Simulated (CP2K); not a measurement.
# SiPNH4 (SMILES N1[SiH2]P1): MNDOD

What is the vertical ionisation energy of SiPNH4 at MNDOD? 

The calculation is run with CP2K 2026.2.

4 further runs of the same task are left out: 1 that didn't finish, 3 set aside as unsound or not needed.

### 1 The system as given

The species is SiPNH4 (7 atoms), meant as a singlet with charge 0. As SMILES, `N1[SiH2]P1`. The shape is that of a GFN2-xTB optimisation.

Bond lengths: N1–Si2 1.724 Å, N1–P3 1.774 Å, Si2–P3 2.220 Å, N1–H4 1.006 Å, Si2–H5 1.458 Å, Si2–H6 1.448 Å, P3–H7 1.413 Å. Some angles: N1–Si2–P3 51.6°, Si2–N1–P3 78.8°, N1–P3–Si2 49.6°, N1–Si2–H5 121.1°, N1–Si2–H6 110.5°, P3–Si2–H5 118.9°, P3–Si2–H6 118.3°, Si2–N1–H4 132.5°, P3–N1–H4 122.9°, N1–P3–H7 100.0°.

### 2 A single-point energy at MNDOD

molecule.pdb

```
HETATM    1 N    MOL A   1      -0.789  -0.675   0.113  1.00  0.00           N
HETATM    2 Si   MOL A   1      -0.055   0.883   0.182  1.00  0.00          SI
HETATM    3 P    MOL A   1       0.843  -1.087   0.672  1.00  0.00           P
HETATM    4 H    MOL A   1      -1.255  -1.174  -0.626  1.00  0.00           H
HETATM    5 H    MOL A   1       0.370   1.570  -1.032  1.00  0.00           H
HETATM    6 H    MOL A   1      -0.626   1.664   1.259  1.00  0.00           H
HETATM    7 H    MOL A   1       1.512  -1.181  -0.569  1.00  0.00           H
END
```

run.inp

```
&GLOBAL
   PROJECT_NAME run
   RUN_TYPE ENERGY
   PRINT_LEVEL MEDIUM
&END GLOBAL

&FORCE_EVAL
   METHOD QUICKSTEP
   &DFT
      &QS
         METHOD MNDOD
         EPS_DEFAULT 1.0E-10
         &SE
            &COULOMB
               CUTOFF [angstrom] 50
               RC_RANGE [angstrom] 0
            &END COULOMB
            &EXCHANGE
               CUTOFF [angstrom] 50
               RC_RANGE [angstrom] 0
            &END EXCHANGE
         &END SE
      &END QS
      &POISSON
         PERIODIC NONE
         POISSON_SOLVER ANALYTIC
      &END POISSON
      &SCF
         SCF_GUESS ATOMIC
         EPS_SCF 1.0E-06
         MAX_SCF 50
         &OT
            MINIMIZER DIIS
            PRECONDITIONER FULL_ALL
         &END OT
         &OUTER_SCF
            EPS_SCF 1.0E-06
            MAX_SCF 10
         &END OUTER_SCF
      &END SCF
      &PRINT
         &MOMENTS
            PERIODIC F
            REFERENCE COM
            MAX_MOMENT 1
         &END MOMENTS
         &MO_CUBES
            NLUMO 5
            NHOMO -1
            WRITE_CUBE F
         &END MO_CUBES
         &HIRSHFELD OFF
         &END HIRSHFELD
      &END PRINT
   &END DFT
   &SUBSYS
      &CELL
         ABC 14.8 14.8 14.3
         PERIODIC NONE
      &END CELL
      &TOPOLOGY
         COORD_FILE_NAME molecule.pdb
         COORD_FILE_FORMAT PDB
         CONN_FILE_FORMAT OFF
         &CENTER_COORDINATES
         &END CENTER_COORDINATES
      &END TOPOLOGY
   &END SUBSYS
&END FORCE_EVAL
```

The run is started by

```sh
$ OMP_NUM_THREADS=1 cp2k.psmp run.inp > run.out
```

The program printed:

```text
CP2K| version string:                                       CP2K version 2026.2
[...]
 GLOBAL| Method name                                                        CP2K
[...]
 GLOBAL| Run type                                                         ENERGY
[...]
                             - Atoms:                                          7
[...]
                             - Spherical basis functions:                     26
[...]
 Number of electrons:                                                         18
[...]
     1 OT DIIS     0.15E+00    0.0     0.30304127       -14.4380895938 -1.44E+01
[...]
     5 OT DIIS     0.15E+00    0.0     0.00000035       -17.7723031631 -7.33E-11
  *** SCF run converged in     5 steps ***
  Core-core repulsion energy [eV]:                            818.02778291490711
  Core Hamiltonian energy [eV]:                              -763.65439339707734
  Two-electron integral energy [eV]:                        -1075.96470580542132
  Electronic energy [eV]:                                   -1301.63674629978800
  Total energy [eV]:                                         -483.60896338488078
  Atomic reference energy [eV]:                               485.31861424494610
  Heat of formation [kcal/mol]:                                39.42548855805764
[...]
 SE_DIPOLE| Moment [Debye]         -0.02781071      -0.62649090       1.17391007
 SE_DIPOLE| Derivative [a.u.]       0.00000000       0.00000000       0.00000000
 *** WARNING in qs_scf_post_se.F:140 :: Printing of MO cube files not ***
 *** implemented for Semi-Empirical method.                           ***
 ENERGY| Total FORCE_EVAL ( QS ) energy [hartree]            -17.772303163051383
[...]
```

Run time: 0.5 s. Hardware: 1 thread of Arm Neoverse V2, shared host.

### 3 The doublet cation

molecule.pdb is that of step 2.

molecule.inp

```
&GLOBAL
  PROJECT_NAME molecule
  RUN_TYPE ENERGY
  PRINT_LEVEL MEDIUM
&END GLOBAL
&FORCE_EVAL
  METHOD Quickstep
  &DFT
    CHARGE 1
    MULTIPLICITY 2
    UKS T
    # Quickstep
    &QS
      METHOD MNDOD
      EPS_DEFAULT 1.0E-10
      &SE
        &COULOMB
          CUTOFF [angstrom] 50
          RC_RANGE [angstrom] 0
        &END COULOMB
        &EXCHANGE
          CUTOFF [angstrom] 50
          RC_RANGE [angstrom] 0
        &END EXCHANGE
      &END SE
    &END QS
    # isolated system
    &POISSON
      PERIODIC NONE
      POISSON_SOLVER ANALYTIC
    &END POISSON
    &SCF
      SCF_GUESS ATOMIC
      EPS_SCF 1.0E-06
      MAX_SCF 150
      ADDED_MOS 2
      &DIAGONALIZATION
        ALGORITHM STANDARD
      &END DIAGONALIZATION
      &MIXING
        METHOD DIRECT_P_MIXING
        ALPHA 0.4
      &END MIXING
    &END SCF
    # extra output
    &PRINT
      &MOMENTS
        PERIODIC F
        REFERENCE COM
        MAX_MOMENT 1
      &END MOMENTS
      &MO ON
        ENERGIES T
        OCCUPATION_NUMBERS T
        NDIGITS 6
        &EACH
          QS_SCF 0
        &END EACH
        ADD_LAST NUMERIC
      &END MO
      &HIRSHFELD OFF
      &END HIRSHFELD
    &END PRINT
  &END DFT
  # atoms, cell and kinds
  &SUBSYS
    # vacuum box
    &CELL
      ABC [angstrom] 14.8 14.8 14.3
      PERIODIC NONE
    &END CELL
    &TOPOLOGY
      COORD_FILE_NAME molecule.pdb
      COORD_FILE_FORMAT PDB
      CONN_FILE_FORMAT OFF
      &CENTER_COORDINATES
      &END CENTER_COORDINATES
    &END TOPOLOGY
  &END SUBSYS
&END FORCE_EVAL
```

The run is started by

```sh
$ OMP_NUM_THREADS=1 cp2k.psmp -i molecule.inp > molecule.out 2>&1
```

The program printed:

```text
CP2K| version string:                                       CP2K version 2026.2
[...]
 GLOBAL| Method name                                                        CP2K
[...]
 GLOBAL| Run type                                                         ENERGY
[...]
                             - Atoms:                                          7
[...]
                             - Spherical basis functions:                     26
[...]
 Number of electrons:                                                          9
[...]
     1 P_Mix/Diag. 0.40E+00    0.0     0.48792104       -13.2789880037 -1.33E+01
[...]
    22 DIIS/Diag.  0.17E-06    0.0     0.00000073       -17.4473322207 -3.81E-12
  *** SCF run converged in    22 steps ***
  Core-core repulsion energy [eV]:                            818.02778291490711
  Core Hamiltonian energy [eV]:                              -731.43916317071591
  Two-electron integral energy [eV]:                        -1122.70934814680027
  Electronic energy [eV]:                                   -1292.79383724411605
  Total energy [eV]:                                         -474.76605432920894
  Atomic reference energy [eV]:                               485.31861424494610
  Heat of formation [kcal/mol]:                               243.34783196624110
[...]
 SE_DIPOLE| Moment [Debye]         -1.47323458       0.94284473       0.31765253
 SE_DIPOLE| Derivative [a.u.]       0.00000000       0.00000000       0.00000000
 ENERGY| Total FORCE_EVAL ( QS ) energy [hartree]            -17.447332220658783
[...]
```

Run time: 0.24 s. Hardware: 1 thread of Arm Neoverse V2, shared host.

### 4 Results

At MNDOD:

| quantity | value |
| --- | --- |
| singlet SiPNH4: total energy | -17.77230 Eh |
| singlet SiPNH4: dipole moment | 1.33 D |
| singlet SiPNH4: heat of formation | 39.4 kcal/mol |
| doublet cation: total energy | -17.44733 Eh |
| doublet cation: HOMO energy (highest over α and β) | -16.53 eV |
| doublet cation: LUMO energy (lowest over α and β) | -8.53 eV |
| doublet cation: heat of formation | 243.3 kcal/mol |
| vertical ionisation energy (to the doublet cation) | 8.843 eV |

The vertical ionisation energy comes to 8.84 eV (853 kJ/mol).
